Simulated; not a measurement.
System: cubic perovskite BaTiO3 (cubic high-temperature phase). Method: PBE0 (plane waves, PAW).

Run with plane-wave cutoff 520 eV, 6×6×6 k mesh, no spin polarisation, scalar-relativistic PAW data made under PBE.

Computed at the level's own relaxed cell.

```yaml
crystal:
  lattice:
    - [3.97656, 0.00000, 0.00000]
    - [0.00000, 3.97656, 0.00000]
    - [0.00000, 0.00000, 3.97656]
  atoms:
    - { symbol: Ba, position: [0.00000, 0.00000, 0.00000] }
    - { symbol: Ti, position: [0.50000, 0.50000, 0.50000] }
    - { symbol: O, position: [0.50000, 0.00000, 0.50000] }
    - { symbol: O, position: [0.00000, 0.50000, 0.50000] }
    - { symbol: O, position: [0.50000, 0.50000, 0.00000] }
```

**Question.** Give the elastic tensor (Voigt notation, GPa, ions relaxed, in the Cartesian axes of the cell as printed).

**Answer.** 
```
  322.2   119.4   119.4     0.0     0.0     0.0
  119.4   322.2   119.4     0.0     0.0     0.0
  119.4   119.4   322.2     0.0     0.0     0.0
    0.0     0.0     0.0   138.6     0.0     0.0
    0.0     0.0     0.0     0.0   138.6     0.0
    0.0     0.0     0.0     0.0     0.0   138.6
```

Note: the relaxation could not lower the start's symmetry, so the cell can be a saddle point above a distorted one.

Static lattice: no zero-point or thermal effects.
